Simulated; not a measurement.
Relaxed structures of C$_{2}$H$_{3}$OS (charge +1), singlet (PBE0-D4/def2-TZVP; forces vanish, vibrations not checked; lower isomers may exist, and structures with a doubtful reference or unclear bonds are left out; Å). Basis: def2-TZVPP; cores frozen in the correlated methods.

(1) Rank them by CCSD(T) energy, lowest first, and give each one's height above the lowest. Links in brackets join atoms within 1.22 times the sum of their covalent radii (1.1 for two metals). (An estimate is asked for; the value comes from the calculation.)
A.
C₂H₃OS ([CH2][C][O][SH]), total charge +1
```
7
angstrom
C -1.0378 1.1480 -0.2454
C -0.1484 0.2311 -0.2509
O 0.6984 -0.6215 -0.3270
S 1.2271 -1.5915 1.0593
H -0.7522 2.1809 -0.0511
H -2.0790 0.8961 -0.4421
H 2.0919 -2.2431 0.2571
```
B.
C₂H₃OS ([CH][C][O][SH2]), total charge +1
```
7
angstrom
C -0.7730 1.1788 -0.3342
C 0.1570 0.5719 0.1006
O 1.2229 -0.0717 0.5538
S 0.9006 -1.5138 1.2454
H -1.5960 1.7391 -0.7205
H 2.1401 -1.6891 1.7724
H 1.1414 -2.3466 0.1915
```
C.
C₂H₃OS ([OH2][C][C][SH]), total charge +1
```
7
angstrom
C 0.5314 -0.5779 0.3699
C 0.0791 0.5284 0.1113
O -0.9659 1.1842 -0.4898
S 1.2860 -1.9094 0.9705
H -1.0266 2.1399 -0.2970
H -1.8345 0.7301 -0.5292
H 2.0131 -2.1808 -0.1355
```

No T1 diagnostic of these runs exceeds 0.020. The restricted Hartree–Fock reference is unstable towards an unrestricted one at one or more of these structures.

Answers

(1) By the calculation: A (0.00 kcal/mol), C (17.73 kcal/mol), B (30.09 kcal/mol). Heights count from the lowest.

For scale, one of the runs: CCSD(T)/def2-TZVPP, 177 basis functions, launched by `dft run in.yaml --threads 2 --pin off --events-out ev --progress --plain --max-ram 4352MiB`. Hardware: 2 CPU threads of an Intel Xeon Platinum 8488C, shared host. Wall time 35 s; peak host memory 1.6 GiB.
